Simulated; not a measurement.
A first try at a ranking of conformers of C2H6FNO, SMILES COC(N)F, using the program through its Python package.

`run_conformers.py`
```python
"""Rank force-field conformers of C2H6FNO by single points."""

import dft
from rdkit import Chem
from rdkit.Chem import AllChem

BASIS = "6-31G*"
XC = "pbe0"
DISPERSION = "d4"
CUTOFF_EV = 500

rd = Chem.AddHs(Chem.MolFromSmiles("COC(N)F"))
ids = list(AllChem.EmbedMultipleConfs(rd, numConfs=20, randomSeed=502, pruneRmsThresh=0.4))
field = [energy for _, energy in AllChem.MMFFOptimizeMoleculeConfs(rd)]
distinct = {round(e, 2): i for i, e in zip(ids, field)}
chosen = sorted(distinct.items())[:5]
found = []
for force_field, index in chosen:
    mol = dft.Crystal.molecule()
    for atom, xyz in zip(rd.GetAtoms(), rd.GetConformer(index).GetPositions()):
        mol = mol.atom(atom.GetSymbol(), xyz.round(5).tolist())
    base = (
        mol.calculation()
        .basis(gaussian=BASIS)
        .functional(XC, dispersion=DISPERSION)
        .basis(CUTOFF_EV)
    )
    found.append(base.run(threads=1).report["free_energy_ev"])
print("conformer   MMFF (kcal/mol)   this level (kcal/mol)")
for (force_field, index), e in zip(chosen, found):
    print(f"{index:9d} {force_field - chosen[0][0]:17.2f} {23.060548 * (e - min(found)):17.3f}")
```

```console
$ python run_conformers.py
Traceback (most recent call last):
  File "run_conformers.py", line 28, in <module>
    found.append(base.run(threads=1).report["free_energy_ev"])
                 ~~~~~~~~^^^^^^^^^^^
  ...
dft.RefusalError: invalid value for `basis.gaussian`: such a run doesn't read basis.ecutwfc; remove what it names
$ echo $?
1
```
(Library frames cut from the traceback.)

Find the fault and give the corrected script.

The fault: a plane-wave cutoff beside a Gaussian basis. The correction:

```diff
--- before
+++ after
@@ -9,3 +9,2 @@
 DISPERSION = "d4"
-CUTOFF_EV = 500
 
@@ -25,3 +24,2 @@
         .functional(XC, dispersion=DISPERSION)
-        .basis(CUTOFF_EV)
     )
```

The mended script runs so:

Output of `python run_conformers.py`:
```text
conformer   MMFF (kcal/mol)   this level (kcal/mol)
        0              0.00             0.000
        1              1.20             0.920
```

The conformers keep their force-field geometries. Finished in 5.4 s on 1 thread of Arm Neoverse V1, with other jobs on the host, peak memory 0.28 GiB.
